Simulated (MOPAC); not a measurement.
**C6H10 (1-methylcyclopentene): RM1**

What is the vertical ionisation energy of C6H10 (1-methylcyclopentene) at RM1? 

The results are computed with MOPAC 23.2.5.

6 further runs of the same task are left out: 6 set aside as unsound or not needed.

**1. The molecule**

C6H10: 16 atoms, total charge 0, spin state singlet. As SMILES, `CC1=CCCC1`. Geometry: optimised at RM1. This is one conformer, not always the lowest.

Bond lengths: C1–C2 1.475 Å, C2–C3 1.335 Å, C3–C4 1.494 Å, C4–C5 1.539 Å, C2–C6 1.496 Å, C5–C6 1.539 Å, C1–H7 1.101 Å, C1–H8 1.100 Å, C1–H9 1.101 Å, C3–H10 1.086 Å, C4–H11 1.108 Å, C4–H12 1.108 Å, C5–H13 1.107 Å, C5–H14 1.107 Å, C6–H15 1.108 Å, C6–H16 1.108 Å. Some angles: C1–C2–C3 126.6°, C1–C2–C6 121.2°, C3–C2–C6 112.2°, C2–C3–C4 112.0°, C3–C4–C5 104.9°, C4–C5–C6 106.2°, C2–C6–C5 104.7°, C2–C1–H7 111.6°, C2–C1–H8 112.8°, C2–C1–H9 111.7°.

**2. Vibrational wavenumbers at RM1**

job.mop reads:

```
RM1 FORCE THERMO AUX(PRECISION=9) THREADS=1
C6H10 frequencies

C     -0.196973 +1     0.070256 +1     2.192862 +1
C      0.026398 +1     0.010082 +1     0.736008 +1
C      1.190738 +1    -0.200491 +1     0.116931 +1
C      1.041626 +1    -0.198476 +1    -1.369904 +1
C     -0.456707 +1     0.052314 +1    -1.617742 +1
C     -1.103165 +1     0.190141 +1    -0.228279 +1
H      0.069446 +1    -0.878703 +1     2.683166 +1
H     -1.244232 +1     0.280696 +1     2.454602 +1
H      0.413455 +1     0.854754 +1     2.665802 +1
H      2.158779 +1    -0.359827 +1     0.581865 +1
H      1.681352 +1     0.576801 +1    -1.836380 +1
H      1.387035 +1    -1.155147 +1    -1.809563 +1
H     -0.621981 +1     0.955882 +1    -2.235062 +1
H     -0.916000 +1    -0.768978 +1    -2.200340 +1
H     -1.597651 +1     1.171605 +1    -0.087579 +1
H     -1.900953 +1    -0.559224 +1    -0.056678 +1
```

Launch:

```sh
mopac job.mop
```

job.out:

```text
MOPAC v23.2.5
RM1 CALCULATION RESULTS
[...]
           Empirical Formula: C6 H10  =    16 atoms
      MOLECULAR POINT GROUP   :   Cs
[...]
 DIPOLE           X         Y         Z       TOTAL
 POINT-CHG.    -0.101    -0.177     0.002     0.204
 HYBRID        -0.020    -0.003     0.001     0.020
 SUM           -0.121    -0.180     0.002     0.217
          GRADIENT NORM =   0.03894
[...]
          ZERO POINT ENERGY      88.705 KCAL/MOL
[...]
 FREQUENCY            82.32         C  5 -- C  6         +21.6% (777.2%)      0.0%
[...]
 FREQUENCY           133.04         C  1 -- H  9         +29.1% (410.4%)      0.5%
[...]
 FREQUENCY          3010.67         C  1 -- H  8         +44.5% ( 68.3%)     97.9%
[...]
 FREQUENCY          3024.79         C  5 -- H 14         +48.8% ( 69.2%)     96.7%
[...]
 FREQUENCY          3063.30         C  1 -- H  8         +55.5% ( 72.7%)     98.3%
[...]
 FREQUENCY          3129.40         C  3 -- H 10         +97.1% ( 99.9%)    100.0%
[...]
   TEMP. (K)   PARTITION FUNCTION   H.O.F.    ENTHALPY  HEAT CAPACITY ENTROPY
                                   KCAL/MOL   CAL/MOLE    CAL/K/MOL  CAL/K/MOL
 298.00  VIB.     0.1808D+02                  2214.3489    17.0765    13.1836
         ROT.     0.1248D+06                   888.2803     2.9808    26.2992
         INT.     0.2256D+07                  3102.6292    20.0574    39.4829
         TRA.     0.7198D+27                  1480.4672     4.9680    39.1295
         TOT.                       -6.004    4583.0963    25.0254    78.6123
 200.00  VIB.     0.5568D+01                   922.4828     9.6981     8.0244
         ROT.     0.6861D+05                   596.1613     2.9808    25.1106
[...]
           FORCE CONSTANT IN CARTESIAN COORDINATES (Millidynes/A)
    ATOM   CHEMICAL       X               Y               Z
   NUMBER   SYMBOL  FORCE CONSTANT  FORCE CONSTANT  FORCE CONSTANT
      1       C        8.933440        7.900578        7.480267
      2       C       12.932761       11.732256        2.655630
      3       C       10.191234       13.531604        2.298574
      4       C        8.989043        7.553641        7.586897
      5       C        8.044188        7.500837        7.880374
      6       C        7.402099        9.158312        7.597961
      7       H        1.220195        1.518971        3.484212
      8       H        1.388616        4.467482        0.555582
      9       H        1.214113        1.511138        3.498127
     10       H        1.119465        5.038107        0.361366
[...]
 * JOB ENDED NORMALLY *
[...]
```

Wall time 0.32 s (1 thread of Arm Neoverse N1, shared host).

**3. The doublet cation: a single-point energy at RM1**

run.mop reads:

```
RM1 CHARGE=1 1SCF UHF DOUBLET DISP THREADS=1 AUX(PRECISION=6)
C6H10

C -0.196973 1 0.070256 1 2.192862 1
C 0.026398 1 0.010082 1 0.736008 1
C 1.190738 1 -0.200491 1 0.116931 1
C 1.041626 1 -0.198476 1 -1.369904 1
C -0.456707 1 0.052314 1 -1.617742 1
C -1.103165 1 0.190141 1 -0.228279 1
H 0.069446 1 -0.878703 1 2.683166 1
H -1.244232 1 0.280696 1 2.454602 1
H 0.413455 1 0.854754 1 2.665802 1
H 2.158779 1 -0.359827 1 0.581865 1
H 1.681352 1 0.576801 1 -1.836380 1
H 1.387035 1 -1.155147 1 -1.809563 1
H -0.621981 1 0.955882 1 -2.235062 1
H -0.916000 1 -0.768978 1 -2.200340 1
H -1.597651 1 1.171605 1 -0.087579 1
H -1.900953 1 -0.559224 1 -0.056678 1
```

Launch:

```sh
mopac run.mop
```

run.out, shortened:

```text
MOPAC v23.2.5
RM1 CALCULATION RESULTS
[...]
           Empirical Formula: C6 H10  =    16 atoms
      MOLECULAR POINT GROUP   :   Cs
[...]
     SCF FIELD WAS ACHIEVED
[...]
                              SUM =        190.67066 KCAL/MOL = FINAL HEAT OF FORMATION
          TOTAL ENERGY            =       -885.59909 EV
          ELECTRONIC ENERGY       =      -3927.61867 EV
          CORE-CORE REPULSION     =       3042.01958 EV
          COSMO AREA              =        132.95 SQUARE ANGSTROMS
          COSMO VOLUME            =        122.68 CUBIC ANGSTROMS
          IONIZATION POTENTIAL    =         15.377898 EV
          ALPHA SOMO LUMO (EV)    =        -15.378 -5.636
          BETA  SOMO LUMO (EV)    =        -16.160 -8.013
          NO. OF ALPHA ELECTRONS  =         17
          NO. OF BETA  ELECTRONS  =         16
          MOLECULAR WEIGHT        =         82.1450         POINT GROUP:  Cs
[...]
                             CARTESIAN COORDINATES
   1    C       -0.196973000     0.070256000     2.192862000
[...]
              NET ATOMIC CHARGES AND DIPOLE CONTRIBUTIONS
  ATOM NO.   TYPE          CHARGE      No. of ELECS.   s-Pop       p-Pop
    1          C          -0.266735        4.2667     1.15699     3.10974
    2          C           0.197654        3.8023     1.22650     2.57584
    3          C           0.066319        3.9337     1.23247     2.70121
    4          C          -0.182319        4.1823     1.18074     3.00158
    5          C          -0.133724        4.1337     1.17680     2.95692
    6          C          -0.194446        4.1944     1.18217     3.01228
    7          H           0.157027        0.8430     0.84297
    8          H           0.137520        0.8625     0.86248
    9          H           0.155394        0.8446     0.84461
   10          H           0.169471        0.8305     0.83053
   11          H           0.165488        0.8345     0.83451
   12          H           0.165388        0.8346     0.83461
[...]
 DIPOLE           X         Y         Z       TOTAL
 POINT-CHG.     0.869    -0.140     1.064     1.381
 HYBRID         0.136    -0.021     0.166     0.216
 SUM            1.005    -0.160     1.230     1.596
[...]
                    (S**2)  =    0.753657
[...]
 * JOB ENDED NORMALLY *
[...]
```

It took 0.04 s on 1 thread of Arm Neoverse N1, shared host.

**4. Outcome**

Level: RM1.

| quantity | value |
| --- | --- |
| run 2, RM1: heat of formation | -6.0 kcal/mol |
| run 2, RM1: lowest harmonic wavenumber | 82 cm⁻¹ |
| run 2, RM1: highest harmonic wavenumber | 3129 cm⁻¹ |
| run 2, RM1: zero-point energy | 371.1 kJ/mol |
| doublet cation: total energy | -32.54517 Eh |
| doublet cation: HOMO energy (over α and β) | -15.38 eV |
| doublet cation: LUMO energy (over α and β) | -8.01 eV |
| doublet cation: heat of formation | 190.7 kcal/mol |
| doublet cation: ⟨S²⟩ | 0.754 |
| vertical ionisation energy (to the doublet cation) | 8.529 eV |

In words: The vertical ionisation energy comes to 8.53 eV (197 kcal/mol). All 42 modes (run 2, RM1) are real, so the shape is a minimum at this level.
